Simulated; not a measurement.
The gradient vanishes at this geometry of [methanethiol]+.

```xyz
6

C      0.4246    -0.1941     0.0000
S     -1.1080    -0.9515     0.0000
H      1.0819     0.8069     0.0000
H      1.3550    -0.7734     0.0000
H      0.1363     0.9501     0.0000
H     -1.8899     0.1621     0.0000
```
Charge +1, spin multiplicity 2.

A frequency calculation with PBE-D3(BJ)/def2-TZVP, unrestricted as run follows. What does it show?

Saddle of order 2, 1738i, 406i cm⁻¹. Vibrational wavenumbers (cm⁻¹): 1738i, 406i, 299, 561, 836, 965, 1162, 1512, 2386, 2578, 2756, 3122. The lowest imaginary mode moves mainly H3, H5. Stepping along it and relaxing lowers the energy by 301.0 kJ/mol: the bonds are kept (that point against this one: C–H 1.10/1.11 against 1.10/1.18/1.20 Å; C–S 1.77 against 1.71 Å; sorted bond angles differing by up to 59°; H–C–S–H torsions 58/180° against 0/180°), and the point group is then Cs (minimum). The finite-difference Hessian keeps the D3 coordination weights fixed. At the final point <S²> = 0.75.  The drop is so large because the four-coordinate carbon is planar at the saddle and becomes roughly tetrahedral on relaxing.
